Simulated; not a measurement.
The input, for the program:

```yaml
crystal:
  periodic: [false, false, false]
  atoms:
    - {symbol: F, position_ang: [0.000000, -0.034287, -4.688966]}
    - {symbol: Ge, position_ang: [0.000000, -0.408443, 2.619203]}
    - {symbol: Si, position_ang: [0.000000, 0.994439, -3.457975]}
    - {symbol: H, position_ang: [0.000000, 2.372542, -4.025106]}
basis:
  gaussian: {orbitals: "6-31G*"}
magnetization: {spin_polarized: false}
correlation: {method: afqmc, electrons: outside_noble_gas}
accuracy: high
```

```sh
$ dft run in.yaml --threads 1 --pin off --events-out ev --progress --plain --max-ram 2393MiB
```

Question: One thing in this input was set wrong on purpose, beside settings that are merely unusual. What is the gravest fault, and what does the program do?

Answer: A method name that the input doesn't accept. How the run ends: refused.
```
Error: YAML parse error: error: line 11 column 23: unknown variant `afqmc`, expected one of mp2, rpa, ccsd, ccsd_t, bccd, bccd_t, ccsdt, ccsdt_q, ccsdt_q_b, ccsdtq, fci, sc_nevpt2, fic_nevpt4_sd, fic_mrcisd_q, fic_mrcisd_q_relaxed
  --> <input>:11:23
   |
 9 |   gaussian: {orbitals: "6-31G*"}
10 | magnetization: {spin_polarized: false}
11 | correlation: {method: afqmc, electrons: outside_noble_gas}
   |                       ^ unknown variant `afqmc`, expected one of mp2, rpa, ccsd, ccsd_t, bccd, bccd_t, ccsdt, ccsdt_q, ccsdt_q_b, ccsdtq, fci, sc_nevpt2, fic_nevpt4_sd, fic_mrcisd_q, fic_mrcisd_q_relaxed
12 | accuracy: high
   |
```

The CCSD(T)/6-31G* run behind this (4 atoms in its input) lasted 0.03 s of wall time on one thread of Arm Neoverse V1. The host was shared, and the program was a development build.
